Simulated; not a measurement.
# NH₂S (doublet): inputs that go wrong at a displaced geometry (v2)

2 inputs are run for NH₂S (doublet) as typed; the log has to tell whether the result can be used and what must change.

Program: an electronic-structure code, Gaussian basis. Level of theory: the settings change from run to run. These are calculated values, not measurements.

### 1 What is computed

The geometry is a PBE0/def2-TZVP stationary point (not a proven minimum) with its atoms shifted at random (size 0.100 Å).

4 atoms, charge 0, spin multiplicity 2.

Atoms are counted from 1 here; the program's logs count them from 0.

Bond lengths: N1–S2 1.623 Å, N1–H3 1.007 Å, S2–H4 1.438 Å. Angles: S2–N1–H3 104.6°, N1–S2–H4 95.0°.

Coordinates:

```xyz
4
charge 0, multiplicity 2
N     0.1119   -0.1912    1.0914
S    -0.0530    0.1011   -0.4967
H     0.0236    0.7129    1.5264
H     0.1068   -1.2722   -0.8933
```

### 2 Attempt 1

in.yaml

```yaml
crystal:
  periodic: [false, false, false]
  atoms:
    - {symbol: N, position_ang: [0.111896, -0.191234, 1.091446]}
    - {symbol: S, position_ang: [-0.052978, 0.101117, -0.496669]}
    - {symbol: H, position_ang: [0.023643, 0.712930, 1.526385]}
    - {symbol: H, position_ang: [0.106751, -1.272232, -0.893291]}
basis:
  gaussian: {orbitals: cc-pVDZ}
magnetization: {spin_polarized: false, initial_magnetization: 1}
correlation: {method: mrci, electrons: outside_noble_gas}
```

Launch:

```
$ dft run in.yaml --threads 1 --pin off --events-out ev --progress --plain --max-ram 2393MiB
```

The log of the run:

```text
Error: YAML parse error: error: line 11 column 23: unknown variant `mrci`, expected one of mp2, rpa, ccsd, ccsd_t, bccd, bccd_t, ccsdt, ccsdt_q, ccsdt_q_b, ccsdtq, fci, sc_nevpt2, fic_nevpt4_sd, fic_mrcisd_q, fic_mrcisd_q_relaxed
  --> <input>:11:23
   |
 9 |   gaussian: {orbitals: cc-pVDZ}
10 | magnetization: {spin_polarized: false, initial_magnetization: 1}
11 | correlation: {method: mrci, electrons: outside_noble_gas}
   |                       ^ unknown variant `mrci`, expected one of mp2, rpa, ccsd, ccsd_t, bccd, bccd_t, ccsdt, ccsdt_q, ccsdt_q_b, ccsdtq, fci, sc_nevpt2, fic_nevpt4_sd, fic_mrcisd_q, fic_mrcisd_q_relaxed
```

Wall time 0.03 s (1 thread of AMD EPYC 9R45, shared host).

What is wrong: The run was refused. The method's name isn't one that the program knows. Fix: name one from the list in the message.

### 3 Attempt 2

in.yaml

```yaml
crystal:
  periodic: [false, false, false]
  atoms:
    - {symbol: N, position_ang: [0.111896, -0.191234, 1.091446]}
    - {symbol: S, position_ang: [-0.052978, 0.101117, -0.496669]}
    - {symbol: H, position_ang: [0.023643, 0.712930, 1.526385]}
    - {symbol: H, position_ang: [0.106751, -1.272232, -0.893291]}
basis:
  gaussian: {orbitals: 6-31G}
magnetization: {spin_polarized: true, initial_magnetization: 1}
correlation: {method: bccd_t, electrons: all}
scf: {max_iter: 3}
```

Same command.

The log of the run:

```text
Error: invalid value for `basis.gaussian`: such a run doesn't read scf.max_iter; remove what it names
```

It took 0.03 s on 1 thread of AMD EPYC 9R45, shared host.

Diagnosis: The run was refused. The input holds a key that the program doesn't read here. 

### 4 Summary

| attempt | level | ended | cause | time |
| --- | --- | --- | --- | --- |
| 1 | 'mrci'/cc-pVDZ | refused | the method's name isn't one that the program knows | 0.03 s |
| 2 | BCCD(T) on UHF/6-31G | refused | the input holds a key that the program doesn't read here | 0.03 s |

2 refused.
